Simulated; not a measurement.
Saddle point of CH$_{6}$N$_{2}$O, closed shell (CH₄N₂ ([NH][CH][NH2]) + H₂O → CH₄N₂ ([NH][CH][NH2]) + H₂O; bonds formed: H1–O7, N5–H6; bonds broken: H1–N2, H6–O7), PBE0-D4/def2-TZVP structure:

H1  (-0.111, -1.140, 0.298)
N2  (0.965, -0.695, 0.081)
C3  (0.828, 0.551, -0.298)
H4  (1.704, 1.149, -0.551)
N5  (-0.372, 1.070, -0.372)
H6  (-1.157, 0.241, -0.056)
O7  (-1.436, -1.014, 0.290)
H8  (1.889, -1.086, 0.126)
H9  (-0.467, 2.023, -0.673)
H10  (-1.844, -1.100, 1.154)
(Å)

Energies are electronic, without zero-point energy. Barriers and step energies count from the start structure reached by relaxing down the imaginary mode; all methods use the PBE0-D4 structures, on which another method's saddle can fall below an end. Program: an electronic-structure code. Basis: def2-TZVPP, with def2-QZVPP for the basis limit. Cores are frozen in the correlated methods. B3LYP uses VWN-RPA correlation. Extrapolation: Hartree–Fock as exp(−7.88 √X), correlation as X^−2.97.

```
      method  barrier (kcal/mol)  step energy (kcal/mol)
       SPW92                4.92                    0.00
      PBE-D4               12.37                    0.00
     BLYP-D4               15.19                    0.00
   r2SCAN-D4               14.10                    0.00
      B97M-V                   ?                    0.00
     PBE0-D4               15.69                    0.00
    B3LYP-D4               17.45                    0.00
  r2SCAN0-D4               16.66                    0.00
    BHLYP-D4                   ?                    0.00
CAM-B3LYP-D4               17.38                    0.00
     wB97X-V               18.52                    0.00
     wB97M-V               19.03                    0.00
      B2PLYP               18.28                    0.00
    PBE-QIDH               17.78                    0.00
  RPA on PBE               19.44                    0.00
          HF                   ?                    0.00
         MP2               17.87                    0.00
        CCSD               21.94                    0.00
     CCSD(T)               19.82                    0.00
```

Problem. Fill in the withheld barriers. (Judge from chemistry; the value comes from the calculation.)

Solution. The calculation gives: B97M-V 19.94; HF 31.26; BHLYP-D4 21.50 kcal/mol. Each is the energy of the saddle less that of the start structure, by the same method.

For comparison, the barrier by CCSD(T) at an estimated basis limit (MP2 extrapolated from triple and quadruple zeta, plus CCSD(T) − MP2 in triple zeta) is 19.32 kcal/mol.

The T1 diagnostic stays at or below 0.016.

Labels in which every atom is bracketed show which atoms are joined, not bond orders.

For scale, one of the runs: CCSD(T)/def2-TZVPP, 208 basis functions, launched by `dft run in.yaml --threads 4 --pin off --events-out ev --progress --plain --max-ram 9574MiB`. Time: 15 s of wall clock on 4 CPU threads of an AMD EPYC 9R45; the host was shared. Peak host memory: 3.1 GiB.
